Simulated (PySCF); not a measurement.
A species of formula C5H11N has this rotational fingerprint, computed with PBE0/pcSseg-1 in PySCF (dipole) on a GFN2-xTB geometry, gas phase:

- Rotational constants: A = 7516, B = 2244, C = 1912 MHz
- Dipole components: |μa| = 0.29 D, |μb| = 0.86 D, |μc| = 0.20 D
- Inertial defect: -28.20 u·Å²
- κ: -0.88

Question: Which candidate fits, each taken in the one conformer that was computed?
A. `[NH2:1][CH:2]1[CH2:3][CH2:4][CH2:5][CH2:6]1` with H–N1–C2–C3 61° and 180°, N1–C2–C3–C4 -108°, C2–C3–C4–C5 -36°, C3–C4–C5–C6 42°, C4–C5–C6–C2 -32°
B. `[CH3:1]/[CH:2]=[CH:3]/[CH2:4][NH:5][CH3:6]` with C2–C3–C4–N5 112°, C3–C4–N5–C6 68°
C. `[CH3:1][CH2:2][CH2:3]/[CH:4]=[N:5]/[CH3:6]` with C1–C2–C3–C4 66°, C2–C3–C4–N5 -125°
D. `[CH3:1][C@H:2]1[CH2:3][CH2:4][N:5]1[CH3:6]` with C1–C2–C3–C4 131°, C2–C3–C4–N5 -14°, C3–C4–N5–C6 139°, C1–C2–N5–C4 -135°
E. `[CH3:1][CH2:2][NH:3][CH:4]1[CH2:5][CH2:6]1` with C1–C2–N3–C4 66°, C2–N3–C4–C5 -164°

Answer: E. It is CCNC1CC1, an asymmetric top, point group C1. The candidates at the same level (rigid rotor, commonest isotopes):

| SMILES | A (MHz) | B (MHz) | C (MHz) | μa (D) | μb (D) | μc (D) | Δ (u·Å²) | point group | rotor |
| --- | --- | --- | --- | --- | --- | --- | --- | --- | --- |
| NC1CCCC1 | 5825 | 3207 | 2468 | 0.65 | 1.02 | 0.39 | -39.59 | C1 | asymmetric top |
| C/C=C/CNC | 9392 | 1509 | 1409 | 0.93 | 0.81 | 0.14 | -30.14 | C1 | near-prolate asymmetric top |
| CCNC1CC1 | 7516 | 2244 | 1912 | 0.29 | 0.86 | 0.20 | -28.20 | C1 | asymmetric top |
| CCC/C=N/C | 7652 | 1754 | 1560 | 0.30 | 0.11 | 1.32 | -30.14 | C1 | near-prolate asymmetric top |
| C[C@H]1CCN1C | 4840 | 3608 | 2339 | 0.04 | 0.26 | 0.78 | -28.46 | C1 | asymmetric top |

`C/C=C/CNC` has B 33 % too low; `NC1CCCC1` has B 43 % too high; `CCC/C=N/C` has B 22 % too low; `C[C@H]1CCN1C` has B 61 % too high. No structure here is proved a minimum.

Cost: 5 timed runs behind this (PBE0/pcSseg-1 NMR shielding; inputs of 17 atoms) needed 14 to 29 s of wall time each (median 17 s), on one thread of Intel Xeon at 2.7 GHz (where recorded). Some hosts were shared, so the times are rough.
